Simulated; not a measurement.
## Nudged elastic band run: H6OSi

The input (input.yaml):

```yaml
crystal:
  periodic: [false, false, false]
  atoms:
    - { symbol: Si, position_ang: [-0.331242, 0.486876, -0.198659] }
    - { symbol: O, position_ang: [0.112317, -0.028625, 1.345651] }
    - { symbol: H, position_ang: [-0.625079, -0.303187, 1.918151] }
    - { symbol: H, position_ang: [0.94842, 0.853486, -0.885009] }
    - { symbol: H, position_ang: [-1.239227, 1.690313, -0.14845] }
    - { symbol: H, position_ang: [-1.039638, -0.591123, -0.980813] }
    - { symbol: H, position_ang: [1.592808, -2.782293, 2.062645] }
    - { symbol: H, position_ang: [1.312041, -2.094848, 1.854385] }
basis:
  gaussian: { orbitals: def2-SVP }
hamiltonian:
  xc: pbe
neb:
  order_check: false
  images: 7
  f_tol: 0.05
  max_iterations: 60
  final_atoms:
    - { symbol: Si, position_ang: [0.32725778, 0.07890158, -0.40346715] }
    - { symbol: O, position_ang: [-0.58825647, -0.7419512, 2.37562886] }
    - { symbol: H, position_ang: [-0.72841495, -1.65767925, 2.06822236] }
    - { symbol: H, position_ang: [0.83798635, 0.42913904, -1.77844549] }
    - { symbol: H, position_ang: [0.26201178, 1.33516733, 0.41104343] }
    - { symbol: H, position_ang: [-1.02514219, -0.55253791, -0.55912576] }
    - { symbol: H, position_ang: [1.29944578, -0.901643, 0.19467934] }
    - { symbol: H, position_ang: [0.34551191, -0.75879758, 2.6593654] }
  initial_path:
    images:
      - { positions_ang: [[-0.331242, 0.486876, -0.198659], [0.112317, -0.028625, 1.345651], [-0.625079, -0.303187, 1.918151], [0.94842, 0.853486, -0.885009], [-1.239227, 1.690313, -0.14845], [-1.039638, -0.591123, -0.980813], [1.592808, -2.782293, 2.062645], [1.312041, -2.094848, 1.854385]] }
      - { positions_ang: [[-0.25795327, 0.38000101, -0.13792291], [0.10094425, -0.05841126, 1.52447869], [-0.67353701, -0.3481077, 2.04160002], [1.03919734, 0.67525034, -0.79050685], [-1.12216639, 1.58725834, -0.18179173], [-0.96192613, -0.71625185, -0.86746545], [1.42773719, -2.42758347, 1.64856121], [1.17810403, -1.86155641, 1.73094802]] }
      - { positions_ang: [[-0.18466455, 0.27312603, -0.07718683], [0.08957149, -0.08819753, 1.70330638], [-0.72199503, -0.39302839, 2.16504903], [1.12997468, 0.49701468, -0.69600469], [-1.00510579, 1.48420367, -0.21513345], [-0.88421426, -0.84138069, -0.7541179], [1.26266639, -2.07287394, 1.23447742], [1.04416706, -1.62826483, 1.60751105]] }
      - { positions_ang: [[-0.11137582, 0.16625104, -0.01645074], [0.07819874, -0.11798379, 1.88213407], [-0.77045304, -0.43794909, 2.28849805], [1.22075203, 0.31877902, -0.60150254], [-0.88804518, 1.38114901, -0.24847518], [-0.8065024, -0.96650954, -0.64077035], [1.09759558, -1.7181644, 0.82039362], [0.91023009, -1.39497324, 1.48407407]] }
      - { positions_ang: [[-0.03808709, 0.05937605, 0.04428535], [0.06682599, -0.14777005, 2.06096176], [-0.81891105, -0.48286979, 2.41194706], [1.31152937, 0.14054335, -0.50700038], [-0.77098458, 1.27809435, -0.28181691], [-0.72879053, -1.09163839, -0.5274228], [0.93252478, -1.36345487, 0.40630983], [0.77629312, -1.16168166, 1.36063709]] }
      - { positions_ang: [[0.05324913, 0.06425744, -0.06765278], [-0.09694463, -0.29631534, 2.13962853], [-0.79628703, -0.77657215, 2.32601589], [1.19314362, 0.21269227, -0.82486166], [-0.51273549, 1.29236259, -0.10860182], [-0.80287844, -0.95686327, -0.53534854], [1.02425503, -1.2480019, 0.35340221], [0.66859782, -1.06096064, 1.68531917]] }
      - { positions_ang: [[0.14458534, 0.06913882, -0.1795909], [-0.26071524, -0.44486063, 2.21829531], [-0.773663, -1.07027452, 2.24008471], [1.07475786, 0.2848412, -1.14272293], [-0.2544864, 1.30663084, 0.06461326], [-0.87696636, -0.82208815, -0.54327428], [1.11598528, -1.13254894, 0.30049459], [0.56090252, -0.96023962, 2.01000125]] }
      - { positions_ang: [[0.23592156, 0.0740202, -0.29152902], [-0.42448586, -0.59340592, 2.29696208], [-0.75103897, -1.36397689, 2.15415354], [0.95637211, 0.35699012, -1.46058421], [0.00376269, 1.32089908, 0.23782835], [-0.95105428, -0.68731303, -0.55120002], [1.20771553, -1.01709597, 0.24758697], [0.45320721, -0.8595186, 2.33468332]] }
      - { positions_ang: [[0.32725778, 0.07890158, -0.40346715], [-0.58825647, -0.7419512, 2.37562886], [-0.72841495, -1.65767925, 2.06822236], [0.83798635, 0.42913904, -1.77844549], [0.26201178, 1.33516733, 0.41104343], [-1.02514219, -0.55253791, -0.55912576], [1.29944578, -0.901643, 0.19467934], [0.34551191, -0.75879758, 2.6593654]] }
```

Command:

```bash
$ dft run input.yaml --threads 1 --pin off --max-ram 2048MiB --backend cpu --events-out ev --progress --plain --runs-dir out
```

Output, in part (warnings, iteration lines, the closing report on the highest movable image, with atoms numbered from 0):

```
NEB end point (image 0): max|allowed force component| = 1.997e-2 eV/Å (the criterion of neb.relax_end_points is 1.000e-2)
NEB end point (image 8): max|allowed force component| = 2.368e-2 eV/Å (the criterion of neb.relax_end_points is 1.000e-2)
NEB iter   1: max|band force component| = 1.098e1 eV/Å  barrier→ = 3.3592 eV  barrier← = 2.9384 eV  Δτ_max = 0.2000 Å  (204 SCF iters)
NEB iter   2: max|band force component| = 2.234e0 eV/Å  barrier→ = 2.0384 eV  barrier← = 1.6176 eV  Δτ_max = 0.1978 Å  (192 SCF iters)
NEB iter   3: max|band force component| = 1.222e0 eV/Å  barrier→ = 1.6741 eV  barrier← = 1.2532 eV  Δτ_max = 0.1660 Å  (172 SCF iters)
NEB iter   4: max|band force component| = 9.838e-1 eV/Å  barrier→ = 1.4491 eV  barrier← = 1.0283 eV  Δτ_max = 0.1992 Å  (173 SCF iters)
NEB iter   5: max|band force component| = 3.312e0 eV/Å  barrier→ = 1.4631 eV  barrier← = 1.0422 eV  Δτ_max = 0.1025 Å  (182 SCF iters)
NEB iter   6: max|band force component| = 1.319e0 eV/Å  barrier→ = 1.3907 eV  barrier← = 0.9698 eV  Δτ_max = 0.1722 Å  (179 SCF iters)
NEB iter   7: max|band force component| = 1.088e0 eV/Å  barrier→ = 1.5232 eV  barrier← = 1.1023 eV  Δτ_max = 0.0889 Å  (172 SCF iters)
NEB iter   8: max|band force component| = 6.242e-1 eV/Å  barrier→ = 1.4535 eV  barrier← = 1.0327 eV  CI = image 5  Δτ_max = 0.2000 Å  (175 SCF iters)
NEB iter   9: max|band force component| = 1.908e0 eV/Å  barrier→ = 1.9263 eV  barrier← = 1.5055 eV  CI = image 5  Δτ_max = 0.0960 Å  (182 SCF iters)
NEB iter  10: max|band force component| = 1.481e0 eV/Å  barrier→ = 1.8965 eV  barrier← = 1.4757 eV  CI = image 5  Δτ_max = 0.1075 Å  (177 SCF iters)
NEB iter  11: max|band force component| = 7.341e-1 eV/Å  barrier→ = 1.9336 eV  barrier← = 1.5128 eV  CI = image 5  Δτ_max = 0.1092 Å  (172 SCF iters)
NEB iter  12: max|band force component| = 3.908e-1 eV/Å  barrier→ = 1.8789 eV  barrier← = 1.4581 eV  CI = image 5  Δτ_max = 0.0509 Å  (163 SCF iters)
NEB iter  13: max|band force component| = 2.143e-1 eV/Å  barrier→ = 1.8710 eV  barrier← = 1.4502 eV  CI = image 5  Δτ_max = 0.0753 Å  (167 SCF iters)
NEB iter  14: max|band force component| = 2.226e-1 eV/Å  barrier→ = 1.8570 eV  barrier← = 1.4361 eV  CI = image 5  Δτ_max = 0.0376 Å  (169 SCF iters)
NEB iter  15: max|band force component| = 1.672e-1 eV/Å  barrier→ = 1.8506 eV  barrier← = 1.4298 eV  CI = image 5  Δτ_max = 0.0376 Å  (170 SCF iters)
NEB iter  16: max|band force component| = 1.647e-1 eV/Å  barrier→ = 1.8456 eV  barrier← = 1.4247 eV  CI = image 5  Δτ_max = 0.0376 Å  (170 SCF iters)
NEB iter  17: max|band force component| = 1.510e-1 eV/Å  barrier→ = 1.8411 eV  barrier← = 1.4203 eV  CI = image 5  Δτ_max = 0.0376 Å  (172 SCF iters)
NEB iter  18: max|band force component| = 1.201e-1 eV/Å  barrier→ = 1.8374 eV  barrier← = 1.4166 eV  CI = image 5  Δτ_max = 0.0743 Å  (171 SCF iters)
NEB iter  19: max|band force component| = 1.248e-1 eV/Å  barrier→ = 1.8312 eV  barrier← = 1.4103 eV  CI = image 5  Δτ_max = 0.0745 Å  (176 SCF iters)
NEB iter  20: max|band force component| = 1.112e-1 eV/Å  barrier→ = 1.8297 eV  barrier← = 1.4089 eV  CI = image 5  Δτ_max = 0.0744 Å  (163 SCF iters)
NEB iter  21: max|band force component| = 1.133e-1 eV/Å  barrier→ = 1.8300 eV  barrier← = 1.4092 eV  CI = image 5  Δτ_max = 0.1475 Å  (159 SCF iters)
NEB iter  22: max|band force component| = 1.004e-1 eV/Å  barrier→ = 1.8297 eV  barrier← = 1.4089 eV  CI = image 5  Δτ_max = 0.1483 Å  (155 SCF iters)
NEB iter  23: max|band force component| = 1.135e-1 eV/Å  barrier→ = 1.8296 eV  barrier← = 1.4088 eV  CI = image 5  Δτ_max = 0.0755 Å  (151 SCF iters)
NEB iter  24: max|band force component| = 1.181e-1 eV/Å  barrier→ = 1.8296 eV  barrier← = 1.4088 eV  CI = image 5  Δτ_max = 0.0379 Å  (154 SCF iters)
NEB iter  25: max|band force component| = 1.015e-1 eV/Å  barrier→ = 1.8297 eV  barrier← = 1.4088 eV  CI = image 5  Δτ_max = 0.0378 Å  (144 SCF iters)
NEB iter  26: max|band force component| = 5.990e-2 eV/Å  barrier→ = 1.8296 eV  barrier← = 1.4088 eV  CI = image 5  Δτ_max = 0.0376 Å  (136 SCF iters)
NEB iter  27: max|band force component| = 4.247e-2 eV/Å  barrier→ = 1.8296 eV  barrier← = 1.4087 eV  CI = image 5  Δτ_max = 0.0000 Å  (296 SCF iters)
Total energy: -10009.57750590 eV, -367.8451886065 hartree
Atom 0 at     0.071620    -0.103858    -0.003514 Å, force    -0.001075    -0.002694     0.004270 eV/Å
Atom 1 at     0.121234    -0.227025     1.923117 Å, force     0.003331     0.013623     0.000432 eV/Å
Atom 2 at    -0.736016    -0.273165     2.400507 Å, force    -0.001838    -0.004429    -0.002015 eV/Å
Atom 3 at     1.283451     0.458665    -0.690339 Å, force     0.000953     0.000647    -0.000170 eV/Å
Atom 4 at    -0.844114     1.107060     0.158400 Å, force    -0.000443     0.000088     0.000031 eV/Å
Atom 5 at    -0.760527    -1.018680    -0.865337 Å, force    -0.000178     0.000039    -0.001346 eV/Å
Atom 6 at     0.982552    -1.527058     0.508340 Å, force    -0.001061     0.000668    -0.001413 eV/Å
Atom 7 at     0.612201    -1.185341     1.536727 Å, force     0.000311    -0.007942     0.000212 eV/Å
Dipole moment:    -0.257394    -0.103793     0.382283 e Å
```

It converged. Neighbouring images differ by up to 1.2 eV, so the band resolves the path poorly. A vibrational analysis at the climbing image gives one clearly imaginary mode, 1110i cm⁻¹: a first-order saddle point. The orbitals stay closed-shell, which can raise the energy where a bond breaks towards radicals; this wasn't checked here.

Final band (atoms are numbered from 1 in the order of the input):

```tsv
image	path coordinate (Å)	energy (eV)	Si1–O2 (Å)	H7–H8 (Å)	Si1–H7 (Å)
0	0.00	0.00	1.69	0.77	4.42
1	0.72	0.01	1.69	0.77	4.03
2	1.44	0.02	1.69	0.77	3.56
3	2.15	0.11	1.69	0.77	2.89
4	2.87	0.66	1.73	0.80	2.24
5	3.59	1.83	1.93	1.15	1.77
6	5.10	0.58	3.17	1.83	1.51
7	6.61	0.52	3.30	2.24	1.50
8	8.13	0.42	3.04	2.65	1.50
```

The run took 4.8 min on 1 thread of Intel(R) Xeon(R) Platinum 8259CL CPU @ 2.50GHz (Skylake/Cascade Lake), on a shared host, peak memory 0.12 GiB.
